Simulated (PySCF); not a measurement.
C6H11 (doublet state).
Geometry (GFN2-xTB, Å), atoms numbered from 1 in this order:
```xyz
17
C6H11 angstrom
C      2.450    0.472   -0.223
C      1.533   -0.433    0.071
C      0.404   -0.212    1.043
C     -0.845   -0.033    0.251
C     -1.615   -1.222   -0.195
C     -1.101    1.270   -0.413
H      3.210    0.297   -0.967
H      2.483    1.428    0.274
H      1.514   -1.384   -0.444
H      0.610    0.677    1.642
H      0.317   -1.078    1.705
H     -1.521   -2.042    0.516
H     -1.269   -1.590   -1.170
H     -2.672   -0.976   -0.310
H     -0.680    1.297   -1.427
H     -2.172    1.451   -0.510
H     -0.653    2.089    0.147
```

The hyperfine couplings belong to this conformer and change with its torsions.

The species is `C=CC[C](C)C` [radical].

Level of theory: UKS B3LYP, pcH-1 on C H, non-relativistic, mean-field spin-orbit, GIAO (PySCF). Isolated species at its GFN2-xTB geometry (one conformer only). A GFN2-xTB geometry isn't a minimum of the functional, and hyperfine couplings can be far from their values at a DFT geometry. The SCF solution wasn't tested for stability.

(1) Give the principal g shifts and their parts.

(2) At 9.649 GHz, how far is the centre of the isotropic spectrum from where a free electron (g = 2.002319) resonates?

(3) Average each term over the three axes. Which is largest in size?

(4) In a frozen sample, at which fields do the three g values resonate at 9.5, 34, 94 and 263 GHz (hyperfine left aside), and which band first spreads them over more than twice a line width of 1.0 mT?

## Answers

(1) 
| Δg (ppm) | 1 | 2 | 3 |
| --- | --- | --- | --- |
| relativistic mass correction | -143 | -143 | -143 |
| gauge correction | -3 | 26 | 32 |
| orbital Zeeman/spin–orbit | 3 | 648 | 680 |
| total | -143 | 531 | 568 |

So g = 2.00218, 2.00285, 2.00289 and g_iso = 2.00264; the tensor is close to axial: the two nearest values differ by 5 % of g3 − g1. Axes: g3 points within 11° of the C3–C4 bond.

(2) B = hν/(g μB) with μB/h = 13.99624 MHz/mT gives 344.30 mT for the free electron and 344.25 mT at g_iso, 0.05 mT lower.

(3) The orbital-Zeeman/spin–orbit term 444, the mass correction -143 and the gauge correction 19 ppm, for a total of 319 ppm. The orbital-Zeeman/spin–orbit term is the largest in size. The mass correction is the same along every axis, so the anisotropy comes from the other two: their spans along these axes are 34 (gauge) and 677 ppm (orbital Zeeman/spin–orbit).

(4) 
| band | GHz | B(g3) mT | B(g2) mT | B(g1) mT | spread mT |
| --- | --- | --- | --- | --- | --- |
| X | 9.5 | 338.89 | 338.89 | 339.01 | 0.12 |
| Q | 34.0 | 1212.86 | 1212.88 | 1213.29 | 0.43 |
| W | 94.0 | 3353.20 | 3353.26 | 3354.39 | 1.19 |
| J | 263.0 | 9381.83 | 9382.00 | 9385.17 | 3.33 |

The spread grows in proportion to the frequency. J band is the first where it exceeds 2.0 mT.

The largest Mulliken spin populations are on C4 (+0.95), C5 (-0.08), C6 (-0.08) and C3 (-0.07). C4 is the only atom above +0.15. The positive populations add up to 1.23 and the negative ones to -0.23, together 2S = 1. The angles at C4 add up to 357.7°, so it is nearly planar.

The HOMO–LUMO gaps are 5.09 eV among the α and 5.94 eV among the β orbitals.

The run took 30 s (with the writing of density and orbital grids) on Intel Xeon 6975P-C, one thread, shared host with 192 logical CPUs at a one-minute load of 10, and the process peaked at 0.97 GiB of memory.
